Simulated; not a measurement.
Zero-point energy: PBE against B3LYP (VWN5) for 12 period-3 main-group species (kcal/mol; each level at its own relaxed geometries; where no basis is named, def2-TZVP; DFT functionals carry a dispersion term only where D3 is named).

| species | quantity | PBE | B3LYP (VWN5) | PBE − B3LYP (VWN5) |
|---|---|---|---|---|
| [H8NSi3]+ (SMILES [SiH2]=[N+]([SiH3])[SiH3]), singlet | harmonic zero-point energy | 44.84 | 46.56 | -1.72 |
| F2H6Si3, F[SiH](F)[SiH2][SiH3] (Cs), singlet | harmonic zero-point energy | 34.44 | 35.69 | -1.25 |
| Al(Me)2F (SMILES [CH3][Al]([CH3])[F]), singlet | harmonic zero-point energy | 44.71 | 45.80 | -1.09 |
| [C2H7Si]+ (SMILES C[SiH+]C), singlet | harmonic zero-point energy | 48.78 | 50.10 | -1.32 |
| Cl2H4O2Si2 (SMILES O[Si@H](Cl)[Si@H](O)Cl), singlet | harmonic zero-point energy | 30.87 | 31.74 | -0.87 |
| H8Si5, [SiH3][Si@@H]1[SiH]=[SiH][SiH2]1 (C1), singlet | harmonic zero-point energy | 41.83 | 43.37 | -1.54 |
| Si(Me)3Cl (SMILES C[Si](C)(C)Cl), singlet | harmonic zero-point energy | 68.56 | 70.31 | -1.74 |
| H6O3Si2 (SMILES O[Si](O)(O)[SiH3]), singlet | harmonic zero-point energy | 41.21 | 42.41 | -1.20 |
| H8O2Si3 (SMILES O[Si](O)([SiH3])[SiH3]), singlet | harmonic zero-point energy | 47.68 | 49.25 | -1.57 |
| H8O3Si3 (SMILES O[SiH](O)[Si@H](O)[SiH3]), singlet | harmonic zero-point energy | 52.23 | 53.84 | -1.61 |
| SiCl4, singlet | harmonic zero-point energy | 4.42 | 4.49 | -0.07 |
| H4O3Si2 (SMILES O[SiH]1O[SiH2]O1), singlet | harmonic zero-point energy | 30.47 | 31.55 | -1.08 |

Over these rows PBE lies above B3LYP (VWN5) in 0 and below it in 12. Mean signed difference -1.26 kcal/mol (median -1.28), mean absolute 1.26 kcal/mol. Range: -1.74 (Si(Me)3Cl (SMILES C[Si](C)(C)Cl), singlet) to -0.07 (SiCl4, singlet); the mean absolute value is 3.0 % of the mean B3LYP (VWN5) value.

B3LYP (VWN5) is itself an approximate functional, so these are differences between two approximations. How the rows were picked: each rests on the lowest structure that B3LYP (VWN5) found for a species, here main-group singlets alone, and only if it has the bonds drawn (isomer and cluster sets apart). 33 such values of this class stand on points that pass the checks (modes over 15 cm⁻¹, clear bonding, no singlet with degenerate open orbitals and, where defined, T1 under 0.022 for singlets or 0.03 for open shells and <S²> within 0.1 of the pure value); species with a large T1 in CCSD(T) are not taken. For 31 of them PBE reaches like points (same bonds, angles within 12°, torsions within 30°, angle sums at three-coordinate atoms within 8°) that pass too; the other 2 are left out, so the spread may be understated. These 12, one a species, are a random draw from those not tabulated elsewhere. Differences are taken before rounding.
